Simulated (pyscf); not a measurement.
## Addition across a multiple bond or ene-type step: O=Hf(OH)–OH (SMILES [O]=[Hf]([OH])[OH]) + NH₃ (SMILES N) → H₂N–Hf(OH)(OH)–OH (SMILES [NH2][Hf]([OH])([OH])[OH])

Gas phase, singlet surface, charge 0. Bonds broken: N7–H8. Bonds formed: O1–H8, Hf2–N7. PySCF, gas phase, ωB97X-D3(BJ)/def2-SVP geometries.

Transition state (Å):

```xyz
10

O     -0.2130     0.1006     1.9374
Hf    -1.4066    -0.0943     0.5199
O     -2.1416    -1.8959     0.3055
O     -2.6223     1.4170     0.2558
H     -2.3042    -2.7952     0.5890
H     -3.0376     2.2399     0.5128
N      0.5920     0.1795    -0.3955
H      0.5723     0.1971     0.9155
H      0.8979     1.0520    -0.8229
H      1.1327    -0.5840    -0.7982
```

One imaginary mode, 1519i cm⁻¹; descent along it reached the two sides named, in the forms told below.

| bond | change | reactant side (Å) | saddle | product side |
|---|---|---|---|---|
| N7–H8 | breaks | 1.023 | 1.311 | 3.9 |
| O1–H8 | forms | 2.9 | 1.292 | 0.955 |
| Hf2–N7 | forms | 2.340 | 2.215 | 2.048 |

Electronic energies relative to the separated reactants (kcal/mol):

```tsv
level	barrier	reaction energy	reverse barrier
ωB97X-D3(BJ)/def2-TZVP	-28.3	-66.2	38.0
PBE/def2-TZVP	-24.9	-55.0	30.1
r²SCAN/def2-TZVP	-27.0	-60.9	33.9
B3LYP-D3(BJ)/def2-TZVP	-25.1	-61.7	36.6
PBE0-D3(BJ)/def2-TZVP	-27.2	-62.1	34.8
M06-2X/def2-TZVP	-28.2	-67.2	39.1
ωB97M-D3(BJ)/def2-TZVP	-25.2	-63.3	38.1
```

With ωB97M-D3(BJ)/def2-TZVP energies and thermal terms (ideal gas, 1 atm, RRHO with modes under 100 cm⁻¹ raised to 100, one conformer, R ln 2 for chiral ones without a mode under 150 cm⁻¹), in kcal/mol:

| T (K) | ΔH‡ | ΔG‡ | ΔH | ΔG |
|---|---|---|---|---|
| 298 | -27.2 | -16.5 | -63.7 | -55.2 |
| 600 | -26.7 | -5.8 | -61.8 | -47.3 |
| 900 | -25.8 | 4.4 | -60.1 | -40.4 |
| 1200 | -24.9 | 14.3 | -58.7 | -34.0 |

On the reactant side the descent ends in an adduct with a Hf–N contact, 44.2 kcal/mol under the separated species and 15.9 kcal/mol under the saddle at ωB97X-D3(BJ)/def2-TZVP. At ωB97X-D3(BJ)/def2-TZVP, PBE, r²SCAN, B3LYP-D3(BJ), PBE0-D3(BJ), M06-2X, ωB97M-D3(BJ) the saddle lies under the separated reactants, which points to a path from their complex (located at ωB97X-D3(BJ) alone). What is counted as formed (Hf–N) is already present as a longer contact in the reactant adduct; forming that adduct is a step of its own. At the saddle there is also a short H–Hf contact that neither side keeps. This is the saddle that the search found; another between the same sides may lie lower. Elements past Kr carry the def2 core potentials, without spin-orbit coupling.
